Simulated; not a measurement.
Input file:

```yaml
crystal:
  periodic: [false, false, false]
  atoms:
    - {symbol: Si, position_ang: [0.000000, 0.067650, -0.078712]}
    - {symbol: H, position_ang: [0.000000, -1.225497, -0.823444]}
    - {symbol: H, position_ang: [0.439321, -0.329762, 1.508342]}
    - {symbol: H, position_ang: [-0.439321, -0.329762, 1.508342]}
basis:
  gaussian: {orbitals: STO-3G, fitting: {mean_field: def2-universal-jkfit}, point_charges: [{charge: 1.00, position_ang: [3.748, 0.959, 0.652]}]}
total_charge: 1
magnetization: {spin_polarized: false, initial_magnetization: 2}
hamiltonian: {pseudopotentials: {relativity: none}}
correlation: {method: ccsdt_q_b, electrons: outside_noble_gas}
output: {forces: true}
```

```sh
$ dft run in.yaml --threads 1 --pin off --events-out ev --progress --plain --max-ram 2393MiB
```

Output:

```
182 factors; integrals over basis functions are off by at most 7.5e-3 eV
mean field evaluation 1: about -7803.8440 eV, gradient 4.6e0 eV
mean field evaluation 2: about -7804.2342 eV, gradient 2.0e0 eV
mean field evaluation 4: about -7804.3285 eV, gradient 2.3e-1 eV
mean field evaluation 8: about -7803.8440 eV, gradient 4.6e0 eV
mean field -7804.32916734 eV, -286.8038069353 hartree, gradient 2.9e-6 eV, S^2 2.000000; 0 other end points of the search recorded, 0 dependent functions left out
mean field evaluation 16: about -7804.3382 eV, gradient 1.3e-3 eV
5 core orbitals not correlated: weight in the atoms' cores, before any rotation towards them, 1.000 or more for the frozen orbitals, at most 0.000 for the correlated occupied ones
reference -7804.32916734 eV, -286.8038069353 hartree; 4, 2 occupied and 3, 5 virtual orbitals, 182 factors
second order -0.88065345 eV of doubles, -0.00365257 eV of singles
cycle   1  -1.19320784 eV  change   -3.1e-1 eV  update   5.0e-2
cycle   2  -1.39074415 eV  change   -2.0e-1 eV  update   2.3e-2
cycle   3  -1.40531973 eV  change   -1.5e-2 eV  update   6.8e-3
cycle   4  -1.40830765 eV  change   -3.0e-3 eV  update   2.1e-3
cycle   5  -1.40678515 eV  change    1.5e-3 eV  update   5.2e-4
cycle   6  -1.40714186 eV  change   -3.6e-4 eV  update   2.0e-4
cycle   7  -1.40712272 eV  change    1.9e-5 eV  update   8.0e-5
cycle   8  -1.40707337 eV  change    4.9e-5 eV  update   3.1e-5
cycle   9  -1.40710326 eV  change   -3.0e-5 eV  update   7.7e-6
cycle  10  -1.40709661 eV  change    6.7e-6 eV  update   3.5e-6
cycle  11  -1.40709702 eV  change   -4.1e-7 eV  update   1.4e-6
cycle  12  -1.40709660 eV  change    4.2e-7 eV  update   4.8e-7
perturbative correction -0.00022603 eV, -0.0000083063 hartree
the calculation of the forces begins
Total energy: -7805.73648996 eV, -286.8555250879 hartree
Atom 0 at     0.000000     0.067650    -0.078712 Å, force    -0.606510     0.194847    -1.929526 eV/Å
Atom 1 at     0.000000    -1.225497    -0.823444 Å, force     0.052597     0.174413     0.236976 eV/Å
Atom 2 at     0.439321    -0.329762     1.508342 Å, force    -0.348038    -0.304562     0.690867 eV/Å
Atom 3 at    -0.439321    -0.329762     1.508342 Å, force     0.066546    -0.278169     0.939334 eV/Å
Dipole moment:    -0.055685     0.009450     0.249860 e Å
```

Forces (eV/Å):
```
Si  -0.607  0.195 -1.930
H    0.053  0.174  0.237
H   -0.348 -0.305  0.691
H    0.067 -0.278  0.939
```

Ran on 1 thread of Arm Neoverse V2, shared host: 1.8 s wall, 0.08 GiB peak host memory.
